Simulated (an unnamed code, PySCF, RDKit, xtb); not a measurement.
# Solving C4HO−, step by step

Task: start from the formula C4HO− (charge -1), draw up candidate structures, narrow them down in stages, and characterise the one that lies lowest at 298.15 K.

Plan: many cheap relaxations first (GFN2-xTB), then density-functional screening, relaxation at r2SCAN-D4/def2-SVPD, vibrations and a final energy. The numbers are computed, not measured.

7 further runs of the same task are left out: 7 set aside as unsound or not needed.

## (1) Candidates

All bonding patterns within simple valence rules are listed by program: one Lewis structure each, at most two rings and one unusual centre or charged pair. O–O, O–halogen and N–halogen bonds and N–N–N chains are not drawn. That gives 21 candidates.

c061 [C-]#CC#CO; c062 [C]=C1C=C1[O-]; c065 O=C=C1[C-]=C1; c087 [C]=C([O-])C#C (triplet); c235 [O-][C@]12[C]C1=C2; c237 O=C1C2=[C-][C@H]12; c239 [C-]#CC1=CO1; c264 [C]=C=C=C[O-] (triplet); c294 [C]=C=C=C[O-]; c331 [O-]C1=C2C=C12; c415 C#CC#C[O-]; c442 [c-]1oc2cc1-2; c488 [C]=C1C=C1[O-] (triplet); c498 [C]=CC#C[O-]; c680 [O-][C@]12[C]C1=C2 (triplet); c728 [C]=C([O-])C#C; c801 C#CC1=[C-]O1; c858 [C]=CC#C[O-] (triplet); c891 OC1=C2[C-]=C12; c918 [C-]#COC#C; c992 [C-]#CC=C=O.

Candidates are built by distance geometry, with a force field where one applies, in up to four conformers (letters a to d). 6 starts with atoms placed at random are added, to find patterns that the rules miss.

## (2) Cheap relaxation of all starts

All 32 starts are relaxed the same way. One of them, c331a (enumerated, embedded by distance geometry and MMFF94), in full:

The input, start.xyz:

```xyz
6
c331a
C     -1.503851    -0.060672    -0.703709
C     -0.649912    -0.740467     0.058511
C     -1.270149    -0.517921     1.261354
C     -2.131650     0.095574     0.512857
O     -1.953274     0.224556    -1.815621
H     -1.135586    -0.697143     2.292752
```

On the command line:

```sh
$ xtb start.xyz --gfn 2 --opt --chrg -1
```

Standard output, shortened:

```text
* xtb version 6.7.1
[...]
          :  # basis functions                  21          :
[...]
          :  # electrons                        24          :
[...]
          :  Hamiltonian                  GFN2-xTB          :
[...]
          :  net charge                         -1          :
          :  unpaired electrons                  0          :
[...]
   *** convergence criteria satisfied after 14 iterations ***
[...]
   *** GEOMETRY OPTIMIZATION CONVERGED AFTER 34 ITERATIONS ***
[...]
   *** convergence criteria satisfied after 3 iterations ***
[...]
         ::                     SUMMARY                     ::
         :::::::::::::::::::::::::::::::::::::::::::::::::::::
         :: total energy             -13.153788039357 Eh    ::
         :: gradient norm              0.000410462283 Eh/a0 ::
         :: HOMO-LUMO gap              3.019720878904 eV    ::
         ::.................................................::
         :: SCC energy               -13.368925058748 Eh    ::
         :: -> isotropic ES            0.141154755330 Eh    ::
         :: -> anisotropic ES          0.008152080250 Eh    ::
         :: -> anisotropic XC          0.005179864140 Eh    ::
         :: -> dispersion             -0.003579208849 Eh    ::
         :: repulsion energy           0.215137019391 Eh    ::
         :: add. restraining           0.000000000000 Eh    ::
         :: total charge              -1.000000000000 e     ::
         :::::::::::::::::::::::::::::::::::::::::::::::::::::
[...]
        12        2.0000           -0.1103410              -3.0025 (HOMO)
        13                          0.0006317               0.0172 (LUMO)
[...]
     #   Z          covCN         q      C6AA      α(0)
     1   6          1.837     0.105    28.561     8.634
     2   6          2.920    -0.140    31.591     9.217
     3   6          2.885    -0.042    29.047     8.836
     4   6          1.941    -0.307    40.593    10.289
     5   8          0.856    -0.525    24.351     6.616
     6   1          0.926    -0.090     5.216     3.572
[...]
     #   Z sym  total        # sym  WBO       # sym  WBO       # sym  WBO
 ---------------------------------------------------------------------------
     1   6      3.895 --     2      2.062     5      1.605     4      0.148
     2   6      3.877 --     1      2.062     3      0.885     4      0.660
                             5      0.266
     3   6      3.925 --     4      1.970     6      0.949     2      0.885
     4   6      2.902 --     3      1.970     2      0.660     1      0.148
     5   8      2.013 --     1      1.605     2      0.266
     6   1      0.992 --     3      0.949
 ---------------------------------------------------------------------------
[...]
molecular dipole:
                 x           y           z       tot (Debye)
 q only:        3.024       0.243       0.765
   full:        3.615      -0.045       0.791       9.407
molecular quadrupole (traceless):
[...]
          | TOTAL ENERGY              -13.153788039357 Eh   |
          | GRADIENT NORM               0.000410462283 Eh/α |
          | HOMO-LUMO GAP               3.019720878904 eV   |
           -------------------------------------------------
[...]
```

## (3) Distinct minima at GFN2-xTB

31 of the 32 relaxations converged; 13 ended on a minimum already found. 18 distinct structures remain:

```
label             start            SMILES after     spin  energy (kcal/mol)           note
c415a             drawn              C#CC#C[O-]  singlet                0.0               
 c557  random and drawn             [C-]#CC=C=O  singlet               39.7               
c331a             drawn           O=C=C1[C-]=C1  singlet               43.1  bonds changed
c235a             drawn      O=C1C2=[C-][C@H]12  singlet               59.9  bonds changed
c294a             drawn           [C]=C=C=C[O-]  singlet               60.0               
c918a             drawn              [C-]#COC#C  singlet               67.0               
c061a  drawn and random              [C-]#CC#CO  singlet               68.3               
c728a  drawn and random            C#CC1=[C-]O1  singlet               73.9  bonds changed
c264b             drawn           [C]=C=C=C[O-]  triplet               78.9               
c239a             drawn            [C-]#CC1=CO1  singlet               80.9               
c858b             drawn            [C]=CC#C[O-]  triplet               89.6               
c442a             drawn    [C]1[C][O][C][CH]1 ‡  singlet               92.8  bonds changed
c891a             drawn    [C][C]1[C][C]1[OH] ‡  singlet               98.9  bonds changed
c488b             drawn          [C]=C1C=C1[O-]  triplet              100.2               
c680a             drawn    [O][C]1[C][C][CH]1 ‡  triplet              103.9               
c087a             drawn          [C]=C([O-])C#C  triplet              109.8               
 c668            random  [C]1[CH][C]2[O][C]12 ‡  singlet              112.0               
 c174            random    [C][O][C]1[C][CH]1 ‡  singlet              136.4
```

‡ marks the bonded skeleton alone, with all bonds drawn single: no Lewis structure was assigned that passes a check against the bond lengths.

GFN2-xTB has no spin polarisation, so it can't rank spin states and is rough for open shells.

## (4) Second filter: single points

A choice of the minima (the low ones first, few conformers of a pattern, up to a cap) and the lowest that fell apart get a single point at r2SCAN-D4/def2-SVPD on the tight-binding geometry, and one at HF/STO-3G for comparison. The lowest singlets are also tried as triplets at the same geometry (label ending in t). The first, c415a:

The input, input.yaml:

```yaml
crystal:
  periodic: [false, false, false]
  atoms:
    - {symbol: C, position_ang: [-0.513874, 1.187896, -0.565432]}
    - {symbol: C, position_ang: [-1.099246, 0.257051, -0.045276]}
    - {symbol: C, position_ang: [-1.735097, -0.772493, 0.526968]}
    - {symbol: C, position_ang: [-2.284668, -1.731581, 1.067484]}
    - {symbol: O, position_ang: [-2.854070, -2.675119, 1.597331]}
    - {symbol: H, position_ang: [-0.041880, 2.009882, -1.020094]}
basis:
  gaussian:
    orbitals: def2-SVPD
total_charge: -1
hamiltonian:
  xc: {name: r2SCAN}
  dispersion: d4
scf:
  lower_state_search: off
```

On the command line:

```sh
$ dft run input.yaml --threads 2 --pin off --max-ram 4350MiB --events-out events.jsonl --progress --plain --runs-dir runs
```

Standard output, shortened:

```text
Warning: RAYON_NUM_THREADS=2 ignored (pool sized by the plan → 2); use --threads N
Functional definition: r2SCAN
  name "r2SCAN"
[...]
925 factors; their error is unknown
[...]
a density is far from that of the atoms, so the factors are made again for it
1144 factors; integrals over basis functions are off by at most 6.3e-4 eV
mean field -6201.48529679 eV, -227.9003811393 hartree, gradient 2.6e-6 eV, S^2 0.000000; 0 other end points of the search recorded, 0 dependent functions left out
reference -6201.48531052 eV, -227.9003816441 hartree; 17, 17 occupied and 94, 94 virtual orbitals, 1144 factors
Total energy: -6201.51475909 eV, -227.9014638589 hartree
Checks for a lower state left out: stability, starts, cluster_reference, orbital_swaps, neighbouring_geometries, increment
```

Run time: 2.4 s. Hardware: 2 threads of Arm Neoverse V1, shared host.

Relative energies in kcal/mol, each column from its lowest structure that stays in one piece:

```
 label              SMILES     spin  GFN2-xTB  HF/STO-3G  r2SCAN-D4/def2-SVPD
 c415a          C#CC#C[O-]  singlet       0.0        0.0                  0.0
  c557         [C-]#CC=C=O  singlet      39.7       32.8                 38.6
 c331a       O=C=C1[C-]=C1  singlet      43.1       42.6                 48.6
 c235a  O=C1C2=[C-][C@H]12  singlet      59.9       56.3                 60.0
 c557t         [C-]#CC=C=O  triplet         –          –                 83.4
c415at          C#CC#C[O-]  triplet         –          –                 85.6
c331at       O=C=C1[C-]=C1  triplet         –          –                105.1
```

## (5) Patterns that tight binding lost

Some ordinary bonding patterns rearranged or fell apart under GFN2-xTB. Their starts are relaxed at r2SCAN-D4/def2-SVPD instead (label ending in r). The first, c891ar:

The input, input.yaml:

```yaml
basis:
  gaussian: {orbitals: def2-SVPD}
crystal:
  periodic: [false, false, false]
  atoms:
    - {symbol: C, position_ang: [-1.350560, -0.136532, 0.469858]}
    - {symbol: C, position_ang: [-0.112810, -0.431577, 0.361613]}
    - {symbol: C, position_ang: [-0.295507, -1.260812, -0.694693]}
    - {symbol: C, position_ang: [-1.530492, -0.911467, -0.633129]}
    - {symbol: O, position_ang: [-2.207652, 0.591536, 1.204975]}
    - {symbol: H, position_ang: [-3.082130, 0.480854, 0.891880]}
scf: {lower_state_search: "off"}
total_charge: -1
relax: {f_tol: 0.01}
hamiltonian: {xc: r2scan, dispersion: d4}
```

On the command line:

```sh
$ dft run input.yaml --threads 2 --pin off --max-ram 4350MiB --events-out events.jsonl --progress --plain --runs-dir runs
```

Standard output, shortened:

```text
Warning: RAYON_NUM_THREADS=2 ignored (pool sized by the plan → 2); use --threads N
[...]
[... 2 set-up lines as earlier in the session ...]
[...]
925 factors; their error is unknown
[...]
mean field -6192.94481359 eV, -227.5865241707 hartree, gradient 5.0e-6 eV, S^2 0.000000; 0 other end points of the search recorded, 0 dependent functions left out
[...]
reference -6192.94482515 eV, -227.5865245954 hartree; 17, 17 occupied and 94, 94 virtual orbitals, 925 factors
relax step   1: F+E_penalty+E_count = -6192.97571515 eV  Δ(F+E_penalty+E_count) = +0.000e0 eV  max|allowed force component| = 1.154e1 eV/Å  Δτ_max = 0.0000 Å  (26 SCF iters, accepted)
[...]
relax step   4: F+E_penalty+E_count = -6196.41430279 eV  Δ(F+E_penalty+E_count) = -2.093e-1 eV  max|allowed force component| = 1.184e0 eV/Å  Δτ_max = 0.0782 Å  (29 SCF iters, accepted)
[...]
relax step  15: F+E_penalty+E_count = -6197.04375550 eV  Δ(F+E_penalty+E_count) = -2.467e-5 eV  max|allowed force component| = 6.715e-3 eV/Å  Δτ_max = 0.0027 Å  (25 SCF iters, accepted)
Total energy: -6197.04376735 eV, -227.7371579428 hartree
Atom 0 at    -1.304330     0.033809     0.285420 Å, force     0.002944     0.005495    -0.000238 eV/Å
Atom 1 at     0.078715    -0.269185     0.302895 Å, force     0.001589    -0.000932     0.001588 eV/Å
Atom 2 at    -0.607366    -1.473568    -0.209734 Å, force    -0.001217    -0.000123    -0.003056 eV/Å
Atom 3 at    -1.511639    -0.604908    -0.967744 Å, force    -0.000636    -0.004099    -0.000609 eV/Å
Atom 4 at    -2.175247     0.361402     1.288417 Å, force    -0.006715     0.000561     0.001185 eV/Å
Atom 5 at    -3.059282     0.284452     0.901249 Å, force     0.004035    -0.000902     0.001130 eV/Å
Dipole moment:    -0.837198     0.451942     0.475652 e Å
Checks for a lower state left out: stability, starts, cluster_reference, orbital_swaps, neighbouring_geometries, increment
```

Run time: 25 s. Hardware: 2 threads of Arm Neoverse V1, shared host.

Energies at r2SCAN-D4/def2-SVPD after that relaxation, from the lowest structure of the screen (which was not relaxed at this level):

```
 label            SMILES     spin  energy (kcal/mol)
c891ar  OC12[C][C-]1[C]2  singlet              103.1
```

## (6) Third filter: density-functional geometries

3 candidates are relaxed at r2SCAN-D4/def2-SVPD (chosen among the lowest in one piece). The first, c415a:

The input, input.yaml:

```yaml
crystal:
  periodic: [false, false, false]
  atoms:
    - {symbol: C, position_ang: [-0.513874, 1.187896, -0.565432]}
    - {symbol: C, position_ang: [-1.099246, 0.257051, -0.045276]}
    - {symbol: C, position_ang: [-1.735097, -0.772493, 0.526968]}
    - {symbol: C, position_ang: [-2.284668, -1.731581, 1.067484]}
    - {symbol: O, position_ang: [-2.854070, -2.675119, 1.597331]}
    - {symbol: H, position_ang: [-0.041880, 2.009882, -1.020094]}
basis:
  gaussian:
    orbitals: def2-SVPD
total_charge: -1
hamiltonian:
  xc: {name: r2SCAN}
  dispersion: d4
scf:
  lower_state_search: off
relax:
  f_tol: 0.003
```

On the command line:

```sh
$ dft run input.yaml --threads 2 --pin off --max-ram 4350MiB --events-out events.jsonl --progress --plain --runs-dir runs
```

Standard output, shortened:

```text
Warning: RAYON_NUM_THREADS=2 ignored (pool sized by the plan → 2); use --threads N
[...]
[... 2 set-up lines as earlier in the session ...]
[...]
925 factors; their error is unknown
[...]
a density is far from that of the atoms, so the factors are made again for it
1251 factors; integrals over basis functions are off by at most 9.7e-5 eV
mean field -6201.48529631 eV, -227.9003811217 hartree, gradient 2.9e-6 eV, S^2 0.000000; 0 other end points of the search recorded, 0 dependent functions left out
[...]
reference -6201.48531005 eV, -227.9003816265 hartree; 17, 17 occupied and 94, 94 virtual orbitals, 1251 factors
relax step   1: F+E_penalty+E_count = -6201.51474488 eV  Δ(F+E_penalty+E_count) = +0.000e0 eV  max|allowed force component| = 2.100e0 eV/Å  Δτ_max = 0.0000 Å  (22 SCF iters, accepted)
[...]
relax step   5: F+E_penalty+E_count = -6201.58835741 eV  Δ(F+E_penalty+E_count) = -5.029e-4 eV  max|allowed force component| = 3.140e-3 eV/Å  Δτ_max = 0.0169 Å  (22 SCF iters, accepted)
[...]
relax step   6: F+E_penalty+E_count = -6201.58836029 eV  Δ(F+E_penalty+E_count) = -2.881e-6 eV  max|allowed force component| = 3.590e-4 eV/Å  Δτ_max = 0.0015 Å  (24 SCF iters, accepted)
Total energy: -6201.58837362 eV, -227.9041691429 hartree
Atom 0 at    -0.516120     1.214945    -0.579724 Å, force    -0.000335    -0.000263     0.000202 eV/Å
Atom 1 at    -1.094014     0.256154    -0.043787 Å, force     0.000359     0.000359    -0.000170 eV/Å
Atom 2 at    -1.721334    -0.784868     0.537743 Å, force     0.000039    -0.000028     0.000112 eV/Å
Atom 3 at    -2.306624    -1.756423     1.081092 Å, force    -0.000016    -0.000131     0.000005 eV/Å
Atom 4 at    -2.872670    -2.696029     1.606407 Å, force    -0.000074     0.000055    -0.000055 eV/Å
Atom 5 at    -0.018074     2.041856    -1.040750 Å, force     0.000026     0.000008    -0.000094 eV/Å
Dipole moment:     0.114229     0.189689    -0.105651 e Å
Checks for a lower state left out: stability, starts, cluster_reference, orbital_swaps, neighbouring_geometries, increment
```

It took 11 s on 2 threads of Arm Neoverse V1, shared host.

Energy change by step (eV): 0.0000, -0.0719, -0.0730, -0.0731, -0.0736, -0.0736.

After the run. Bond lengths: C1–C2 1.241 Å, C2–C3 1.347 Å, C3–C4 1.258 Å, C4–O5 1.216 Å, C1–H6 1.070 Å. Angles: C1–C2–C3 180.0°, C2–C3–C4 180.0°, C3–C4–O5 180.0°, C2–C1–H6 179.9°.

## (7) The relaxed candidates

```
label     spin  r2SCAN-D4/def2-SVPD (kcal/mol)  r2SCAN-D4/def2-SVPD, relaxed (kcal/mol)  time
c415a  singlet                             0.0                                      0.0  11 s
 c557  singlet                            38.6                                     35.0  17 s
c331a  singlet                            48.6                                     47.5  19 s
```

c415a: Bond lengths: C1–C2 1.241 Å, C2–C3 1.347 Å, C3–C4 1.258 Å, C4–O5 1.216 Å, C1–H6 1.070 Å. Angles: C1–C2–C3 180.0°, C2–C3–C4 180.0°, C3–C4–O5 180.0°, C2–C1–H6 179.9°.

c557: Bond lengths: C1–C3 1.328 Å, C1–C4 1.432 Å, C2–C4 1.256 Å, C3–O5 1.184 Å, C1–H6 1.103 Å. Angles: C1–C3–O5 179.2°, C3–C1–C4 122.9°, C1–C4–C2 177.1°, C3–C1–H6 114.4°, C4–C1–H6 122.6°.

c331a: Bond lengths: C1–C2 1.274 Å, C2–C3 1.452 Å, C3–C4 1.322 Å, C1–O5 1.218 Å, C3–H6 1.091 Å. Angles: C1–C2–C3 158.0°, C2–C1–O5 179.5°, C2–C3–C4 71.9°, C2–C3–H6 137.8°, C4–C3–H6 150.3°. A long bond or contact: C2–C4 1.632 Å.

## (8) Are they minima? Harmonic frequencies

The lowest few in one piece go on as finalists. Harmonic vibrations at r2SCAN-D4/def2-SVPD test each finalist and give the zero-point energy and the thermal terms. The first, c415a:

The input, input.yaml:

```yaml
crystal:
  periodic: [false, false, false]
  atoms:
    - {symbol: C, position_ang: [0.000000, 0.000000, -1.944762]}
    - {symbol: C, position_ang: [0.000000, 0.000000, -0.703605]}
    - {symbol: C, position_ang: [0.000000, 0.000000, 0.643776]}
    - {symbol: C, position_ang: [0.000000, 0.000000, 1.901437]}
    - {symbol: O, position_ang: [0.000000, 0.000000, 3.117670]}
    - {symbol: H, position_ang: [0.000000, 0.000000, -3.014517]}
basis:
  gaussian:
    orbitals: def2-SVPD
total_charge: -1
hamiltonian:
  xc: {name: r2SCAN}
  dispersion: d4
scf:
  lower_state_search: off
phonons: {}
```

On the command line:

```sh
$ dft run input.yaml --threads 2 --pin off --max-ram 4350MiB --events-out events.jsonl --progress --plain --runs-dir runs
```

Standard output, shortened:

```text
Warning: RAYON_NUM_THREADS=2 ignored (pool sized by the plan → 2); use --threads N
[... 2 set-up lines as earlier in the session ...]
[...]
925 factors; their error is unknown
[...]
mean field -6201.55910148 eV, -227.9030934116 hartree, gradient 1.6e-6 eV, S^2 0.000000; 0 other end points of the search recorded, 0 dependent functions left out
[...]
reference -6201.55911480 eV, -227.9030939013 hartree; 17, 17 occupied and 94, 94 virtual orbitals, 925 factors
[...]
925 factors; their error is unknown
mean field -6201.55909824 eV, -227.9030932927 hartree, gradient 2.8e-6 eV, S^2 0.000000; 0 other end points of the search recorded, 0 dependent functions left out
[...]
reference -6201.55911157 eV, -227.9030937824 hartree; 17, 17 occupied and 94, 94 virtual orbitals, 925 factors
[...]
925 factors; their error is unknown
[...]
reference -6201.55898996 eV, -227.9030893133 hartree; 17, 17 occupied and 94, 94 virtual orbitals, 925 factors
Total energy: -6201.58837369 eV, -227.9041691457 hartree
Atom 0 at     0.000000     0.000000    -1.944762 Å, force     0.000000    -0.000000     0.000461 eV/Å
Atom 1 at     0.000000     0.000000    -0.703605 Å, force     0.000000     0.000000    -0.000484 eV/Å
Atom 2 at     0.000000     0.000000     0.643776 Å, force     0.000000     0.000000    -0.000031 eV/Å
Atom 3 at     0.000000     0.000000     1.901437 Å, force    -0.000000    -0.000000     0.000190 eV/Å
Atom 4 at     0.000000     0.000000     3.117670 Å, force     0.000000    -0.000000    -0.000060 eV/Å
Atom 5 at     0.000000     0.000000    -3.014517 Å, force    -0.000000     0.000000    -0.000075 eV/Å
Dipole moment:     0.000000    -0.000000    -0.245344 e Å
Vibrations: 106.61 106.61 186.03 186.03 462.60 462.60 517.21 517.21 756.61 1503.15 2100.29 2310.81 3475.68 cm⁻¹, zero-point energy 0.786769 eV
Checks for a lower state left out: stability, starts, cluster_reference, orbital_swaps, neighbouring_geometries, increment
```

Wall time 54 s (2 threads of Arm Neoverse V1, shared host).

## (9) Thermal terms of the finalists

At 298.15 K and 1 atm, ideal gas, rigid rotor and harmonic oscillator:

```
label         SMILES     spin  point group  lowest mode (cm⁻¹)  zero-point (kcal/mol)  G − E (kcal/mol)
c415a     C#CC#C[O-]  singlet          C∞v                 107                   18.1               1.5
 c557    [C-]#CC=C=O  singlet           Cs                 106                   18.4               0.9
c331a  O=C=C1[C-]=C1  singlet           Cs                 147                   17.8               0.4
```

## (10) Energies at the top level

Single points at CCSD(T)/def2-SVPD + MP2/def2-TZVPPD - MP2/def2-SVPD on the refined geometries decide the order.

c415a, CCSD(T)/def2-SVPD:

input.yaml: that of step 8 with these lines changed.

```diff
@@ -13,7 +13,4 @@
 total_charge: -1
-hamiltonian:
-  xc: {name: r2SCAN}
-  dispersion: d4
-scf:
-  lower_state_search: off
-phonons: {}
+correlation:
+  method: ccsd_t
+  frozen_orbitals: {C: 1, H: 0, O: 1}
```

On the command line:

```sh
$ dft run input.yaml --threads 2 --pin off --max-ram 4350MiB --events-out events.jsonl --progress --plain --runs-dir runs
```

Standard output, shortened:

```text
Warning: RAYON_NUM_THREADS=2 ignored (pool sized by the plan → 2); use --threads N
Functional definition: HF
  name "HF"
[...]
1114 factors; integrals over basis functions are off by at most 1.3e-3 eV
[...]
mean field -6167.57761063 eV, -226.6542966564 hartree, gradient 9.3e-6 eV, S^2 0.000000; 0 other end points of the search recorded, 0 dependent functions left out; unrestricted orbitals would lower it
5 core orbitals not correlated: weight in the atoms' cores, before any rotation towards them, 1.000 or more for the frozen orbitals, at most 0.000 for the correlated occupied ones
reference -6167.57761063 eV, -226.6542966564 hartree; 12, 12 occupied and 94, 94 virtual orbitals, 1114 factors
second order -19.79697501 eV of doubles, -0.00000000 eV of singles
cycle   1  -18.94218627 eV  change    8.5e-1 eV  update   1.5e-1
[...]
cycle  12  -19.80456367 eV  change    3.7e-6 eV  update   3.3e-6
perturbative correction -1.07415010 eV, -0.0394742879 hartree
Total energy: -6188.45632440 eV, -227.4215752352 hartree
```

It took 4.2 s on 2 threads of Arm Neoverse V1, shared host.

(Continued in part 2 of 2.)
